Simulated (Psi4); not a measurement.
# CHF2O (SMILES [O]C(F)F): USCAN/cc-pVTZ (sweep point 5)

What is the vertical doublet–quartet gap of CHF2O at USCAN/cc-pVTZ (sweep point 5)? Input form: a Python script.

The calculation is run with Psi4 1.11.

4 further runs of the same task are left out: 4 set aside as unsound or not needed.

## (1) The molecule

The species is CHF2O (5 atoms), meant as a doublet with charge 0. SMILES: `[O]C(F)F`. The shape is that of a PBE0-D4/def2-TZVP optimisation.

Bond lengths: O1–C2 1.320 Å, C2–F3 1.347 Å, C2–F4 1.347 Å, C2–H5 1.113 Å. Angles: O1–C2–F3 113.9°, O1–C2–F4 113.9°, F3–C2–F4 106.7°, O1–C2–H5 103.3°, F3–C2–H5 109.5°, F4–C2–H5 109.5°.

## (2) A single-point energy at USCAN/cc-pVTZ (sweep point 5)

File chf2o.py:

```python
import psi4

psi4.set_memory(1600000000)
psi4.set_num_threads(1)
psi4.set_output_file('psi4.out', False)

geom = psi4.geometry("""
0 2
O     -0.541600    -0.387700     1.137900
C      0.011000     0.001200     0.004100
F      1.102700    -0.708000    -0.342800
F     -0.825400    -0.034200    -1.051500
H      0.303300     1.055000     0.210800
symmetry c1
""")

options = {'reference': 'uks', 'puream': True, 'scf_type': 'pk', 'dft_radial_points': 75, 'dft_spherical_points': 302, 'maxiter': 150}
psi4.set_options(options)

result = psi4.energy("scan/cc-pVTZ")
print(f'scan/cc-pVTZ energy: {result:.10f} Eh')
for k, v in sorted(psi4.core.scalar_variables().items()):
    print(f'{k:45s} {v:18.10f}')
```

Run with:

```
$ python chf2o.py
```

psi4.out:

```text
[...]
  Running in c1 symmetry.
[...]
  Nuclear repulsion =  125.371685221319382
[...]
  Multiplicity = 2
[...]
  Nalpha       = 17
  Nbeta        = 16
[...]
    Number of basis functions: 134
[...]
   @UKS iter   1:  -313.47805353395131   -2.45034e-01   3.85749e-03 DIIS/ADIIS
[...]
   @UKS iter  10:  -313.57633820362673   -1.58429e-08   2.25115e-07 DIIS
[...]
   @S^2 Observed:                7.550957782E-01
[...]
    Orbital Energies [Eh]
    ---------------------
    Alpha Occupied:
       1A    -24.529023     2A    -24.529018     3A    -19.057199
       4A    -10.257567     5A     -1.256231     6A     -1.188548
       7A     -1.065091     8A     -0.664891     9A     -0.572280
      10A     -0.548121    11A     -0.515745    12A     -0.427715
      13A     -0.409772    14A     -0.392789    15A     -0.386691
      16A     -0.350840    17A     -0.334880
    Alpha Virtual:
      18A      0.054761    19A      0.113028    20A      0.133256
      21A      0.172562    22A      0.266340    23A      0.286766
      24A      0.308493    25A      0.377932    26A      0.433587
[...]
  @UKS Final Energy:  -313.57633820362673
   => Energetics <=
    Nuclear Repulsion Energy =            125.3716852213193818
    One-Electron Energy =                -682.7206698560713676
    Two-Electron Energy =                 278.9835822988934524
    DFT Exchange-Correlation Energy =     -35.2109358677681570
    Empirical Dispersion Energy =           0.0000000000000000
    VV10 Nonlocal Energy =                  0.0000000000000000
    Total Energy =                       -313.5763382036267330
[...]
 Multipole Moments:
 ------------------------------------------------------------------------------------
     Multipole            Electronic (a.u.)      Nuclear  (a.u.)        Total (a.u.)
 ------------------------------------------------------------------------------------
 L = 1.  Multiply by 2.5417464519 to convert [e a0] to [Debye]
 Dipole X            :          0.1753331           -0.0215411            0.1537920
 Dipole Y            :         -0.8738933            1.4163384            0.5424450
 Dipole Z            :         -1.3079852            1.4052524            0.0972673
 Magnitude           :                                                    0.5721534
[...]
```

On the terminal:

```text
scan/cc-pVTZ energy: -313.5763382036 Eh
CURRENT ENERGY                                   -313.5763382036
CURRENT REFERENCE ENERGY                         -313.5763382036
DD SOLVATION ENERGY                                 0.0000000000
DFT FUNCTIONAL TOTAL ENERGY                      -313.5763382036
DFT TOTAL ENERGY                                 -313.5763382036
DFT VV10 ENERGY                                     0.0000000000
DFT XC ENERGY                                     -35.2109358678
GRID ELECTRONS ALPHA                               16.9999981496
GRID ELECTRONS BETA                                15.9999973352
GRID ELECTRONS TOTAL                               32.9999954848
NUCLEAR REPULSION ENERGY                          125.3716852213
ONE-ELECTRON ENERGY                              -682.7206698561
PCM POLARIZATION ENERGY                             0.0000000000
PE ENERGY                                           0.0000000000
SCF ITERATION ENERGY                             -313.5763382036
SCF ITERATIONS                                     10.0000000000
SCF TOTAL ENERGY                                 -313.5763382036
TWO-ELECTRON ENERGY                               278.9835822989
XC GRID RADIAL POINTS                              75.0000000000
XC GRID SPHERICAL POINTS                          302.0000000000
XC GRID TOTAL POINTS                           108848.0000000000
```

It took 22 s on 1 thread of Intel Xeon 6975P-C (Granite Rapids), shared host; peak memory 0.94 GiB.

## (3) The quartet, same level

File calc.py:

```python
import psi4

psi4.set_memory('1600 MB')
psi4.set_num_threads(1)
psi4.set_output_file('output.dat', False)

m = psi4.geometry("""
0 4
O     -0.541600    -0.387700     1.137900
C      0.011000     0.001200     0.004100
F      1.102700    -0.708000    -0.342800
F     -0.825400    -0.034200    -1.051500
H      0.303300     1.055000     0.210800
units angstrom
symmetry c1
""")

psi4.set_options({
    'basis': 'cc-pVTZ',
    'reference': 'uks',
    'puream': True,
    'scf_type': 'pk',
    'dft_radial_points': 75,
    'dft_spherical_points': 302,
    'maxiter': 150,
})

E, wfn = psi4.energy("scan", return_wfn=True)
print('E =', round(E, 9))
for k, v in sorted(psi4.core.scalar_variables().items()):
    print(f'{k:45s} {v:18.10f}')
```

Run with:

```
$ python calc.py
```

output.dat:

```text
[...]
  Running in c1 symmetry.
[...]
  Nuclear repulsion =  125.371685221319382
[...]
  Multiplicity = 4
[...]
  Nalpha       = 18
  Nbeta        = 15
[...]
    Number of basis functions: 134
[...]
   @UKS iter   1:  -313.17082000123764    6.21991e-02   2.41310e-03 DIIS/ADIIS
[...]
   @UKS iter  12:  -313.22614593244003   -1.87873e-08   1.55892e-07 DIIS
[...]
   @S^2 Observed:                3.758749031E+00
[...]
    Orbital Energies [Eh]
    ---------------------
    Alpha Occupied:
       1A    -24.623403     2A    -24.623393     3A    -19.221809
       4A    -10.307316     5A     -1.337571     6A     -1.269109
       7A     -1.198913     8A     -0.748315     9A     -0.645053
      10A     -0.642518    11A     -0.622282    12A     -0.539210
      13A     -0.513544    14A     -0.480623    15A     -0.478159
      16A     -0.456718    17A     -0.431448    18A     -0.012898
    Alpha Virtual:
      19A      0.036209    20A      0.065130    21A      0.096626
      22A      0.191280    23A      0.226734    24A      0.240530
      25A      0.315447    26A      0.361442    27A      0.455844
[...]
  @UKS Final Energy:  -313.22614593244003
   => Energetics <=
    Nuclear Repulsion Energy =            125.3716852213193818
    One-Electron Energy =                -679.6508093261126078
    Two-Electron Energy =                 276.0942887342935137
    DFT Exchange-Correlation Energy =     -35.0413105619402998
    Empirical Dispersion Energy =           0.0000000000000000
    VV10 Nonlocal Energy =                  0.0000000000000000
    Total Energy =                       -313.2261459324400334
[...]
 Multipole Moments:
 ------------------------------------------------------------------------------------
     Multipole            Electronic (a.u.)      Nuclear  (a.u.)        Total (a.u.)
 ------------------------------------------------------------------------------------
 L = 1.  Multiply by 2.5417464519 to convert [e a0] to [Debye]
 Dipole X            :         -0.5649675           -0.0215411           -0.5865086
 Dipole Y            :         -3.1054637            1.4163384           -1.6891253
 Dipole Z            :         -1.4155384            1.4052524           -0.0102860
 Magnitude           :                                                    1.7880835
[...]
```

On the terminal:

```text
E = -313.226145932
CURRENT ENERGY                                   -313.2261459324
CURRENT REFERENCE ENERGY                         -313.2261459324
DD SOLVATION ENERGY                                 0.0000000000
DFT FUNCTIONAL TOTAL ENERGY                      -313.2261459324
DFT TOTAL ENERGY                                 -313.2261459324
DFT VV10 ENERGY                                     0.0000000000
DFT XC ENERGY                                     -35.0413105619
GRID ELECTRONS ALPHA                               17.9999992696
GRID ELECTRONS BETA                                14.9999981495
GRID ELECTRONS TOTAL                               32.9999974190
NUCLEAR REPULSION ENERGY                          125.3716852213
ONE-ELECTRON ENERGY                              -679.6508093261
PCM POLARIZATION ENERGY                             0.0000000000
PE ENERGY                                           0.0000000000
SCF ITERATION ENERGY                             -313.2261459324
SCF ITERATIONS                                     12.0000000000
SCF TOTAL ENERGY                                 -313.2261459324
TWO-ELECTRON ENERGY                               276.0942887343
XC GRID RADIAL POINTS                              75.0000000000
XC GRID SPHERICAL POINTS                          302.0000000000
XC GRID TOTAL POINTS                           108848.0000000000
```

Run time: 25 s. Hardware: 1 thread of Intel Xeon 6975P-C (Granite Rapids), shared host; peak memory 0.94 GiB.

## (4) What came out

At USCAN/cc-pVTZ (sweep point 5):

| quantity | value |
| --- | --- |
| doublet: total energy | -313.57634 Eh |
| doublet: dipole moment | 1.45 D |
| doublet: HOMO energy (highest over α and β) | -8.57 eV |
| doublet: LUMO energy (lowest over α and β) | -6.31 eV |
| doublet: ⟨S²⟩ | 0.755 |
| quartet: total energy | -313.22615 Eh |
| quartet: dipole moment | 4.54 D |
| quartet: HOMO energy (highest over α and β) | -0.35 eV |
| quartet: ⟨S²⟩ | 3.759 |
| vertical energy of the quartet above the doublet | 9.529 eV |

What this shows: At this shape the quartet lies 9.53 eV (220 kcal/mol) above the doublet.
